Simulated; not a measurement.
Job for the program: R-CCSD(T)/aug-cc-pVDZ on H2O (SMILES O) with ghost functions, monomers drawn apart or pushed together.

Input:
```yaml
crystal:
  periodic: [false, false, false]
  atoms:
    - {symbol: O, position_ang: [0.79346311, -0.28026770, 3.89516539]}
    - {symbol: H, position_ang: [-0.03007692, 0.21330082, 4.02156599]}
    - {symbol: H, position_ang: [0.68041417, -1.13132649, 4.33639004]}
basis:
  gaussian:
    orbitals: aug-cc-pVDZ
    ghost_atoms:
      - {symbol: C, position_ang: [-2.09771241, 0.72574922, 0.84035237]}
      - {symbol: C, position_ang: [-0.80056510, 0.96829850, 0.63759021]}
      - {symbol: Ga, position_ang: [0.58591417, -0.44820562, 0.78712216]}
      - {symbol: H, position_ang: [-2.46736429, -0.27562250, 1.04768516]}
      - {symbol: H, position_ang: [-2.85899081, 1.50101804, 0.79122098]}
      - {symbol: H, position_ang: [-0.52258509, 1.99766768, 0.41582842]}
      - {symbol: H, position_ang: [0.04333480, -1.93381441, 0.80698346]}
      - {symbol: H, position_ang: [2.08954565, -0.13578614, 0.46329397]}
magnetization: {spin_polarized: false}
correlation: {method: ccsd_t, electrons: outside_noble_gas}
scf: {lower_state_search: off}
```

The head of its log:

```
WARN dft: RAYON_NUM_THREADS=1 ignored (pool sized by the plan → 1); use --threads N
Functional definition: HF
these checks for a lower state are left out or cut short: stability, starts, cluster_reference, orbital_swaps, neighbouring_geometries, increment
integrals: 0.49 GiB planned
1251 factors; integrals over basis functions are off by at most 9.4e-4 eV
mean field: 0.32 GiB planned
mean field evaluation 1: about -2067.3055 eV, gradient 3.3e1 eV
mean field evaluation 2: about -2067.3048 eV, gradient 3.3e1 eV
mean field evaluation 4: about -2069.1674 eV, gradient 1.5e0 eV
mean field evaluation 8: about -2069.1753 eV, gradient 6.0e-4 eV
mean field -2069.17531639 eV, -76.0407903400 hartree, gradient 2.2e-6 eV, S^2 0.000000; 0 other end points of the search recorded, 0 dependent functions left out
1 core orbitals not correlated
reference -2069.17531639 eV, -76.0407903400 hartree; 4, 4 occupied and 163, 163 virtual orbitals, 1251 factors
```

### Question
Give the final energy of this run.

### Answer
-76.2742 hartree (reference determinant -76.0408, T1 diagnostic 0.012).
